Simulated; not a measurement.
**Which method gave which barrier?**

Saddle point of C$_{2}$H$_{6}$N$_{2}$, closed shell (C₂H₆N₂ (CC(=N)N) → C₂H₆N₂ (CC(=N)N); bonds formed: H1–N5; bonds broken: H1–N2), PBE0-D4/def2-TZVP structure:

H1  (-1.243, -0.461, 1.391)
N2  (0.086, -0.616, 1.380)
C3  (-0.183, -0.084, 0.202)
C4  (0.781, 0.290, -0.869)
N5  (-1.494, 0.078, 0.190)
H6  (0.997, -0.529, 1.807)
H7  (1.695, -0.300, -0.806)
H8  (0.336, 0.155, -1.855)
H9  (1.041, 1.346, -0.766)
H10  (-2.015, 0.121, -0.674)
(Å)

Program: an electronic-structure code. Basis: def2-TZVPP, with def2-QZVPP for the basis limit. Cores are frozen in the correlated methods. Extrapolation: Hartree–Fock as exp(−7.88 √X), correlation as X^−2.97. Four methods, as single points on the PBE0-D4 structures, gave these electronic barriers from the start structure: 42.48, 43.97, 46.78, 59.38 kcal/mol.

(1) The methods were, in alphabetical order, BLYP-D4, CCSD(T), HF, PBE0-D4. Which gave which? (A judgement: the text doesn't fix the answer.)

The T1 diagnostic stays at or below 0.017.

## Answers

(1) By the calculation: BLYP-D4 42.48; PBE0-D4 43.97; CCSD(T) 46.78; HF 59.38 kcal/mol. For comparison, CCSD(T) at an estimated basis limit (MP2 extrapolated from triple and quadruple zeta, plus CCSD(T) − MP2 in triple zeta) gives 46.27 kcal/mol.

For scale, one of the runs: CCSD(T)/def2-TZVPP, 208 basis functions, launched by `dft run in.yaml --threads 4 --pin off --events-out ev --progress --plain --max-ram 9574MiB`. Time: 52 s of wall clock on 4 CPU threads of a Oxide Virtual Turin-like; the host was shared. Peak host memory: 3 GiB.
